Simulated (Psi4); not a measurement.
# CCSD(T)/pcseg-1 (sweep point 6) run of [NO2]+ (SMILES O=[N+]=O), part 2 of 2

Psi4 1.11.

## 3. Doublet neutral NO2 at the same level

The input, no2.in:

```
memory 1600 MB

molecule m {
  0 2
  O     -0.563200     0.911190    -0.206000
  N     -0.000010    -0.000010     0.000000
  O      0.563210    -0.911180     0.206000
  symmetry c1
}

set reference uhf
set puream true
set scf_type pk
set num_frozen_docc 3
set maxiter 150

e_tot, wfn = energy("ccsd(t)/pcseg-1", return_wfn=True)
```

Launch:

```bash
psi4 no2.in no2.out -n 1
```

no2.out:

```text
Psi4 1.11 release

   => Loading Basis Set <=

    Name: PCSEG-1
    Role: ORBITAL
    Keyword: BASIS

         ---------------------------------------------------------
                                   SCF
                              UHF Reference
                        1 Threads,   1525 MiB Core
         ---------------------------------------------------------

  ==> Geometry <==

    Molecular point group: c1
    Full point group: C1

    Geometry (in Angstrom), charge = 0, multiplicity = 2:

       Center              X                  Y                   Z               Mass
    ------------   -----------------  -----------------  -----------------  -----------------
         O           -0.000014359997     0.000000640096     1.090824071279    15.994914619570
         N           -0.000014359997     0.000000640096    -0.000003328496    14.003074004430
         O            0.000026931750    -0.000001200480    -1.090821157279    15.994914619570

  Running in c1 symmetry.

  Rotational constants: A = 4052468244.93270  B =      0.44287  C =      0.44287 [cm^-1]
  Rotational constants: A = 121489941611531.92188  B =  13276.91001  C =  13276.91001 [MHz]
  Nuclear repulsion =   69.856929363039370

  Charge       = 0
  Multiplicity = 2
  Electrons    = 23
  Nalpha       = 12
  Nbeta        = 11

  ==> Algorithm <==

  SCF Algorithm Type is PK.
  DIIS enabled.
  MOM disabled.
  Fractional occupation disabled.
  Guess Type is SAD.
  Energy threshold   = 1.00e-08
  Density threshold  = 1.00e-08
  Integral threshold = 1.00e-12

  ==> Primary Basis <==

  Basis Set: PCSEG-1
    Blend: PCSEG-1
    Number of shells: 18
    Number of basis functions: 42
    Number of Cartesian functions: 45
    Spherical Harmonics?: true
    Max angular momentum: 2

  ==> Integral Setup <==

  Using in-core PK algorithm.
   Calculation information:
      Number of atoms:                   3
      Number of AO shells:              18
      Number of primitives:             39
      Number of atomic orbitals:        45
      Number of basis functions:        42

      Integral cutoff                 1.00e-12
      Number of threads:                 1

  Performing in-core PK
  Using 816312 doubles for integral storage.
  We computed 14517 shell quartets total.
  Whereas there are 14706 unique shell quartets.

  ==> DiskJK: Disk-Based J/K Matrices <==

    J tasked:                  Yes
    K tasked:                  Yes
    wK tasked:                  No
    Memory [MiB]:             1144
    Schwarz Cutoff:          1E-12

  Minimum eigenvalue in the overlap matrix is 6.3035626547E-03.
  Reciprocal condition number of the overlap matrix is 1.7109335528E-03.
    Using symmetric orthogonalization.

  ==> Pre-Iterations <==

  SCF Guess: Superposition of Atomic Densities via on-the-fly atomic UHF (no occupation information).

   -------------------------
    Irrep   Nso     Nmo
   -------------------------
     A         42      42
   -------------------------
    Total      42      42
   -------------------------

  ==> Iterations <==

                        Total Energy        Delta E     RMS |[F,P]|

   @UHF iter SAD:  -203.98129904477011   -2.03981e+02   0.00000e+00
   @UHF iter   1:  -203.81401560761350    1.67283e-01   1.04394e-02 DIIS/ADIIS
   @UHF iter   2:  -203.85712829609568   -4.31127e-02   6.52298e-03 DIIS/ADIIS
   @UHF iter   3:  -203.88226989581091   -2.51416e-02   1.03740e-03 DIIS/ADIIS
   @UHF iter   4:  -203.88347794089285   -1.20805e-03   2.68587e-04 DIIS/ADIIS
   @UHF iter   5:  -203.88362722287496   -1.49282e-04   1.02214e-04 DIIS/ADIIS
   @UHF iter   6:  -203.88365112343359   -2.39006e-05   4.56939e-05 DIIS
   @UHF iter   7:  -203.88365743524005   -6.31181e-06   2.23224e-05 DIIS
   @UHF iter   8:  -203.88365947443606   -2.03920e-06   5.91962e-06 DIIS
   @UHF iter   9:  -203.88365960454686   -1.30111e-07   1.63153e-06 DIIS
   @UHF iter  10:  -203.88365961301730   -8.47044e-09   6.62944e-07 DIIS
   @UHF iter  11:  -203.88365961364147   -6.24169e-10   2.75535e-07 DIIS
   @UHF iter  12:  -203.88365961380708   -1.65613e-10   6.50148e-08 DIIS
   @UHF iter  13:  -203.88365961381629   -9.20863e-12   9.97811e-09 DIIS
  Energy and wave function converged.

  ==> Post-Iterations <==

   @Spin Contamination Metric:   1.389626461E-02
   @S^2 Expected:                7.500000000E-01
   @S^2 Observed:                7.638962646E-01
   @S   Expected:                5.000000000E-01
   @S   Observed:                5.000000000E-01

    Orbital Energies [Eh]
    ---------------------

    Alpha Occupied:

       1A    -20.656658     2A    -20.656600     3A    -15.803600
       4A     -1.756215     5A     -1.603906     6A     -0.923072
       7A     -0.916754     8A     -0.826276     9A     -0.810382
      10A     -0.661785    11A     -0.551308    12A     -0.320023

    Alpha Virtual:

      13A      0.168114    14A      0.314535    15A      0.549522
      16A      0.727688    17A      0.765147    18A      0.865185
      19A      0.888997    20A      0.899544    21A      1.020306
      22A      1.043989    23A      1.142000    24A      1.182901
      25A      1.476731    26A      1.846880    27A      1.847256
      28A      1.877773    29A      1.906685    30A      1.933189
      31A      2.404408    32A      2.416161    33A      2.419802
      34A      2.698373    35A      2.698782    36A      2.832814
      37A      2.850471    38A      3.347903    39A      3.616940
      40A      3.788179    41A      3.798301    42A      3.993826

    Beta Occupied:

       1A    -20.643817     2A    -20.643741     3A    -15.769507
       4A     -1.711260     5A     -1.583275     6A     -0.860884
       7A     -0.807012     8A     -0.789250     9A     -0.768428
      10A     -0.549003    11A     -0.523402

    Beta Virtual:

      12A      0.194439    13A      0.234648    14A      0.348941
      15A      0.552743    16A      0.777938    17A      0.806952
      18A      0.891809    19A      0.907930    20A      0.908766
      21A      1.046205    22A      1.064092    23A      1.188311
      24A      1.208677    25A      1.493604    26A      1.893873
      27A      1.894188    28A      1.912728    29A      1.942196
      30A      1.944210    31A      2.417323    32A      2.439321
      33A      2.439843    34A      2.744079    35A      2.744263
      36A      2.852001    37A      2.876547    38A      3.370236
      39A      3.629372    40A      3.805201    41A      3.835490
      42A      4.009964

    Final Occupation by Irrep:
              A
    DOCC [    11 ]
    SOCC [     1 ]
    NA   [    12 ]
    NB   [    11 ]

  @UHF Final Energy:  -203.88365961381629

   => Energetics <=

    Nuclear Repulsion Energy =             69.8569293630393702
    One-Electron Energy =                -417.3450208302872397
    Two-Electron Energy =                 143.6044318534315494
    Total Energy =                       -203.8836596138162918

  UHF NO Occupations:
  HONO-2 :   10  A 1.9981079
  HONO-1 :   11  A 1.9975091
  HONO-0 :   12  A 1.0000000
  LUNO+0 :   13  A 0.0024909
  LUNO+1 :   14  A 0.0018921
  LUNO+2 :   15  A 0.0018038
  LUNO+3 :   16  A 0.0003785

Computation Completed

Properties will be evaluated at   0.000000,   0.000000,   0.000000 [a0]

Properties computed using the SCF density matrix

 Multipole Moments:

 ------------------------------------------------------------------------------------
     Multipole            Electronic (a.u.)      Nuclear  (a.u.)        Total (a.u.)
 ------------------------------------------------------------------------------------

 L = 1.  Multiply by 2.5417464519 to convert [e a0] to [Debye]
 Dipole X            :          0.0000087            0.0000001            0.0000088
 Dipole Y            :         -0.0000000           -0.0000000           -0.0000000
 Dipole Z            :         -0.0000268            0.0000000           -0.0000268
 Magnitude           :                                                    0.0000282

 ------------------------------------------------------------------------------------

	total time  =          1 seconds =       0.02 minutes
 MINTS: Wrapper to libmints.

   Calculation information:
      Number of threads:                 1
      Number of atoms:                   3
      Number of AO shells:              18
      Number of SO shells:              18
      Number of primitives:             39
      Number of atomic orbitals:        45
      Number of basis functions:        42

      Number of irreps:                  1
      Integral cutoff                 1.00e-12
      Number of functions per irrep: [  42 ]

 OEINTS: Overlap, kinetic, potential, dipole, and quadrupole integrals
         stored in file 35.

      Computing two-electron integrals...done
      Computed 263531 non-zero two-electron integrals.
        Stored in file 33.

	Wfn Parameters:
	--------------------
	Wavefunction         = CCSD_T
	Number of irreps     = 1
	Number of MOs        = 42
	Number of active MOs = 39
	AO-Basis             = NONE
	Semicanonical        = false
	Reference            = UHF
	Print Level          = 1

	IRREP	# MOs	# FZDC	# DOCC	# SOCC	# VIRT	# FZVR
	-----	-----	------	------	------	------	------
	 A	   42	    3	    8	    1	    30	    0
	Transforming integrals...
	IWL integrals will be deleted.
	(OO|OO)...
	Presorting SO-basis two-electron integrals.
	Sorting File: SO Ints (nn|nn) nbuckets = 1
	Constructing frozen core operators
	Starting AA/AB first half-transformation.
	Sorting AA/AB half-transformed integrals.
	Starting BB first half-transformation.
	Sorting BB half-transformed integrals.
	First half integral transformation complete.
	Starting AA second half-transformation.
	Starting AB second half-transformation.
	Starting BB second half-transformation.
	Two-electron integral transformation complete.
	(OO|OV)...
	Starting AA second half-transformation.
	Starting AB second half-transformation.
	Starting BB second half-transformation.
	Two-electron integral transformation complete.
	(OO|VV)...
	Starting AA second half-transformation.
	Starting AB second half-transformation.
	Starting BB second half-transformation.
	Two-electron integral transformation complete.
	(OV|OO)...
	Starting AA/AB first half-transformation.
	Sorting AA/AB half-transformed integrals.
	Starting BB first half-transformation.
	Sorting BB half-transformed integrals.
	First half integral transformation complete.
	Starting AA second half-transformation.
	Starting AB second half-transformation.
	Starting BB second half-transformation.
	Two-electron integral transformation complete.
	(OV|OV)...
	Starting AA second half-transformation.
	Starting AB second half-transformation.
	Starting BB second half-transformation.
	Two-electron integral transformation complete.
	(OV|VV)...
	Starting AA second half-transformation.
	Starting AB second half-transformation.
	Starting BB second half-transformation.
	Two-electron integral transformation complete.
	(VV|OO)...
	Starting AA/AB first half-transformation.
	Sorting AA/AB half-transformed integrals.
	Starting BB first half-transformation.
	Sorting BB half-transformed integrals.
	First half integral transformation complete.
	Starting AA second half-transformation.
	Starting AB second half-transformation.
	Starting BB second half-transformation.
	Two-electron integral transformation complete.
	(VV|OV)...
	Starting AA second half-transformation.
	Starting AB second half-transformation.
	Starting BB second half-transformation.
	Two-electron integral transformation complete.
	(VV|VV)...
	Starting AA second half-transformation.
	Starting AB second half-transformation.
	Starting BB second half-transformation.
	Two-electron integral transformation complete.
	Frozen core energy     =   -194.90113875821817

	Size of irrep 0 of <AB|CD> integrals:      0.189 (MW) /      1.514 (MB)
	Total:                                     0.189 (MW) /      1.514 (MB)

	Size of irrep 0 of <ab|cd> integrals:      0.216 (MW) /      1.730 (MB)
	Total:                                     0.216 (MW) /      1.730 (MB)

	Size of irrep 0 of <Ab|Cd> integrals:      0.865 (MW) /      6.919 (MB)
	Total:                                     0.865 (MW) /      6.919 (MB)

	Size of irrep 0 of <IA|BC> integrals:      0.243 (MW) /      1.944 (MB)
	Total:                                     0.243 (MW) /      1.944 (MB)

	Size of irrep 0 of <ia|bc> integrals:      0.238 (MW) /      1.907 (MB)
	Total:                                     0.238 (MW) /      1.907 (MB)

	Size of irrep 0 of <Ia|Bc> integrals:      0.259 (MW) /      2.076 (MB)
	Total:                                     0.259 (MW) /      2.076 (MB)

	Size of irrep 0 of <iA|bC> integrals:      0.223 (MW) /      1.786 (MB)
	Total:                                     0.223 (MW) /      1.786 (MB)

	Size of irrep 0 of tIjAb amplitudes:       0.067 (MW) /      0.536 (MB)
	Total:                                     0.067 (MW) /      0.536 (MB)

	Nuclear Rep. energy          =     69.85692936303937
	SCF energy                   =   -203.88365961381629
	One-electron energy          =   -141.71666667033500
	Two-electron (AA) energy     =     15.46483857053947
	Two-electron (BB) energy     =     11.77563223197473
	Two-electron (AB) energy     =     35.63674564918318
	Two-electron energy          =     62.87721645169738
	Reference energy             =   -203.88365961381641

	total time  =          0 seconds =       0.00 minutes
            **************************
            *                        *
            *        CCENERGY        *
            *                        *
            **************************

    Nuclear Rep. energy (wfn)     =   69.856929363039370
    SCF energy          (wfn)     = -203.883659613816292
    Reference energy    (file100) = -203.883659613816405

    Input parameters:
    -----------------
    Wave function   =     CCSD_T
    Reference wfn   =     UHF
    Brueckner       =     No
    Memory (Mbytes) =     1600.0
    Maxiter         =    150
    R_Convergence   =     1.0e-07
    E_Convergence   =     1.0e-06
    Restart         =     Yes
    DIIS            =     Yes
    AO Basis        =     NONE
    ABCD            =     NEW
    Cache Level     =     2
    Cache Type      =     LRU
    Print Level     =     1
    Num. of threads =     1
    # Amps to Print =     10
    Print MP2 Amps? =     No
    Analyze T2 Amps =     No
    Print Pair Ener =     No
    Local CC        =     No
    SCS-MP2         =     False
    SCSN-MP2        =     False
    SCS-CCSD        =     False

MP2 correlation energy -0.4996707211173662
                Solving CC Amplitude Equations
                ------------------------------
  Iter             Energy              RMS        T1Diag      D1Diag    New D1Diag    D2Diag
  ----     ---------------------    ---------   ----------  ----------  ----------   --------
     0        -0.499670721117366    0.000e+00    0.000000    0.000000    0.000000    0.000000
     1        -0.481674829487045    9.905e-02    0.019085    0.000000    0.000000    0.000000
     2        -0.497005457139270    3.084e-02    0.018902    0.000000    0.000000    0.000000
     3        -0.500739105471318    1.451e-02    0.022995    0.000000    0.000000    0.000000
     4        -0.500499497955094    2.990e-03    0.023727    0.000000    0.000000    0.000000
     5        -0.500471556331226    9.926e-04    0.023943    0.000000    0.000000    0.000000
     6        -0.500472197675691    2.514e-04    0.023962    0.000000    0.000000    0.000000
     7        -0.500471462612023    7.923e-05    0.023959    0.000000    0.000000    0.000000
     8        -0.500473228298968    2.518e-05    0.023960    0.000000    0.000000    0.000000
     9        -0.500472911903380    8.216e-06    0.023959    0.000000    0.000000    0.000000
    10        -0.500472821832705    2.362e-06    0.023959    0.000000    0.000000    0.000000
    11        -0.500472896695223    7.299e-07    0.023959    0.000000    0.000000    0.000000
    12        -0.500472900186002    2.188e-07    0.023959    0.000000    0.000000    0.000000
    13        -0.500472914867876    7.825e-08    0.023959    0.000000    0.000000    0.000000

    Iterations converged.

    Largest TIA Amplitudes:
              4   0        -0.0428854469
              2   3        -0.0214438485
              7   9         0.0131385631
              6   8        -0.0121619177
              8   3         0.0108303143
              5  12        -0.0103398744
              4   4         0.0102422323
              5   2        -0.0102184355
              7  16         0.0093181334
              1  12         0.0081231330

    Largest Tia Amplitudes:
              3   0        -0.0505594433
              5   1        -0.0477892204
              5   5         0.0143077725
              3   4         0.0134967216
              6   9         0.0126034191
              7  10         0.0114163828
              2   2         0.0110665111
              2   8         0.0099223673
              7  17         0.0091808363
              6  16         0.0087861997

    Largest TIJAB Amplitudes:
      7   5   1   0        -0.0220477198
      7   5   5   0        -0.0174274750
      8   7  15   0        -0.0168332884
      8   4   3   0        -0.0162363414
      4   3   5   0        -0.0147609397
      4   2  14  13        -0.0139363067
      5   4  12   0         0.0138404365
      7   1   1   0         0.0131964054
      7   6   9   8        -0.0131089654
      4   2   4   3        -0.0127403724

    Largest Tijab Amplitudes:
      7   6   1   0        -0.0513455297
      5   3   1   0        -0.0244174258
      7   4   8   1        -0.0194520902
      6   4   8   0        -0.0193334067
      7   4   2   1        -0.0185375314
      6   4   2   0        -0.0184682497
      5   2   8   1        -0.0150550124
      3   2   8   0        -0.0145033298
      7   6  12   0        -0.0144015720
      7   1   2   1         0.0140789429

    Largest TIjAb Amplitudes:
      7   6   0   0        -0.0887824777
      7   7   0   1        -0.0653940958
      4   3   0   0        -0.0533118514
      4   5   0   1        -0.0348791035
      8   5   3   1        -0.0291364447
      7   6   0  11        -0.0257536500
      3   2   0   0        -0.0252642988
      7   6  11   0        -0.0249460838
      6   7   8  10        -0.0242371451
      8   7   8   1        -0.0229949975

    SCF energy       (wfn)                    = -203.883659613816292
    Reference energy (file100)                = -203.883659613816405

    Opposite-spin MP2 correlation energy      =   -0.356173596817970
    Same-spin MP2 correlation energy          =   -0.143497124299396
    Singles MP2 correlation energy            =   -0.000000000000000
    MP2 correlation energy                    =   -0.499670721117366
      * MP2 total energy                      = -204.383330334933760

    Opposite-spin CCSD correlation energy     =   -0.376205246893779
    Same-spin CCSD correlation energy         =   -0.124267667974097
    Singles CCSD correlation energy           =    0.000000000000000
    CCSD correlation energy                   =   -0.500472914867876
      * CCSD total energy                     = -204.384132528684290

            **************************
            *                        *
            *        CCTRIPLES       *
            *                        *
            **************************

    Wave function   =    CCSD_T
    Reference wfn   =      UHF

    Nuclear Rep. energy (wfn)                =   69.856929363039370
    SCF energy          (wfn)                = -203.883659613816292
    Reference energy    (file100)            = -203.883659613816405
    CCSD energy         (file100)            =   -0.500472914867876
    Total CCSD energy   (file100)            = -204.384132528684290

    Number of ijk index combinations:
    Spin Case AAA:                                  84
    Spin Case BBB:                                  56
    Spin Case AAB:                                 288
    Spin Case ABB:                                 252
    AAA (T) energy                             =   -0.000321281735782
    BBB (T) energy                             =   -0.000582734328406
    AAB (T) energy                             =   -0.007257079869963
    ABB (T) energy                             =   -0.008465157755406
    (T) energy                                   =   -0.016626253689557
      * CCSD(T) total energy                     = -204.400758782373828

    Psi4 run time: 0:00:02.79
```

It took 3.6 s on 1 thread of Intel Xeon 6975P-C (Granite Rapids), shared host; peak memory 0.21 GiB.

## 4. What came out

What follows sums up all 2 parts.

Level: CCSD(T)/pcseg-1 (sweep point 6), 3 core orbitals frozen.

```
                                                                       quantity          value
                                                   singlet [NO2]+: total energy  -204.17281 Eh
                            singlet [NO2]+: HOMO energy (Hartree–Fock orbitals)      -25.41 eV
                            singlet [NO2]+: LUMO energy (Hartree–Fock orbitals)       -5.88 eV
                          singlet [NO2]+: HOMO–LUMO gap (Hartree–Fock orbitals)       19.53 eV
                    singlet [NO2]+: correlation energy (3 core orbitals frozen)     -556.5 mEh
                                                 singlet [NO2]+: (T) correction     -25.65 mEh
                                                  singlet [NO2]+: T1 diagnostic          0.019
                                              doublet neutral NO2: total energy  -204.40076 Eh
doublet neutral NO2: HOMO energy (Hartree–Fock orbitals) (highest over α and β)       -8.71 eV
 doublet neutral NO2: LUMO energy (Hartree–Fock orbitals) (lowest over α and β)        4.57 eV
               doublet neutral NO2: correlation energy (3 core orbitals frozen)     -517.1 mEh
                                            doublet neutral NO2: (T) correction     -16.63 mEh
                         doublet neutral NO2: ⟨S²⟩ of the reference determinant          0.764
                                             doublet neutral NO2: T1 diagnostic          0.024
                            vertical electron affinity (to the doublet neutral)       6.203 eV
```

At fixed nuclei the extra electron is bound by 6.20 eV (598 kJ/mol). The triples (singlet [NO2]+) make up 4.6 % of the correlation energy. The triples (doublet neutral NO2) make up 3.2 % of the correlation energy.
